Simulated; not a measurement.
Two isomers of C3H5NS: A = `C1=NCCS1`, B = `CC1(S)C=N1`.

Program: an electronic-structure code. Geometries: PBE0-D4/def2-TZVP. ΔE: electronic, gas phase. CBS: MP2 limit from def2 TZ/QZ plus the TZ coupled-cluster correction, frozen cores. Functionals use def2-TZVPP. B3LYP here is the variant with VWN-RPA as its local correlation; programs differ in this. One conformer a species, not always the lowest.

A:

Z-matrix (Å, degrees):
```
C
N 1 1.452
C 1 1.535 2 110.3
H 1 1.097 2 107.4 3 -120.9
H 1 1.092 2 109.9 3 122.8
C 2 1.261 1 111.4 3 18.7
S 3 1.813 1 104.8 2 -24.6
H 3 1.092 1 112.0 2 92.8
H 3 1.089 1 112.7 2 -144.0
H 6 1.087 2 122.6 1 176.0
```

B:

```xyz
10

C    -0.323   -0.673    1.103
C    -0.060    0.030   -0.196
S    -1.589    0.642   -0.926
C     1.211    0.577   -0.564
N     0.991   -0.523   -1.127
H    -1.020   -1.502    0.954
H    -0.758    0.010    1.836
H     0.609   -1.071    1.507
H    -1.028    1.156   -2.030
H     1.966    1.355   -0.557
```

(1) Which is lower in electronic energy at CCSD(T)/CBS, and by how much? (Best estimate.)

(2) Give E(B) − E(A) in kcal/mol with CCSD/def2-TZVPP, PBE0-D4, HF/def2-TZVPP, r2SCAN-D4, MP2/def2-TZVPP, B3LYP-D4, B3LYP. (Best estimate.)

Largest T1 diagnostic: 0.014.

Answers

(1) Computed: A, by 40.4 kcal/mol.

(2) The program gave: CCSD/def2-TZVPP 40.1, PBE0-D4 42.1, HF/def2-TZVPP 40.8, r2SCAN-D4 41.7, MP2/def2-TZVPP 39.8, B3LYP-D4 41.1, B3LYP 40.6. None reverses the order clearly.

From PBE to PBE0 (25 % exact exchange), in def2-TZVPP and without D4, E(B) − E(A) moves by +1.0 kcal/mol.

Wall-clock times of runs on species here (10 atoms): PBE0-D4/def2-TZVPP single point (2 runs), 1.9 to 2.6 s each; B3LYP-D4/def2-TZVPP single point (2 runs), 3 to 4 s each; r2SCAN-D4/def2-TZVPP single point (2 runs), 3.1 to 4.5 s each; PBE0-D4/def2-TZVP relaxation (2 runs), 18 to 28 s each; CCSD(T)/def2-TZVPP single point (2 runs), 74 s to 1.7 min each. They ran on 4 threads of Arm Neoverse V1 or Arm Neoverse V2. The hosts were shared, so the times are rough. The program was a development build.
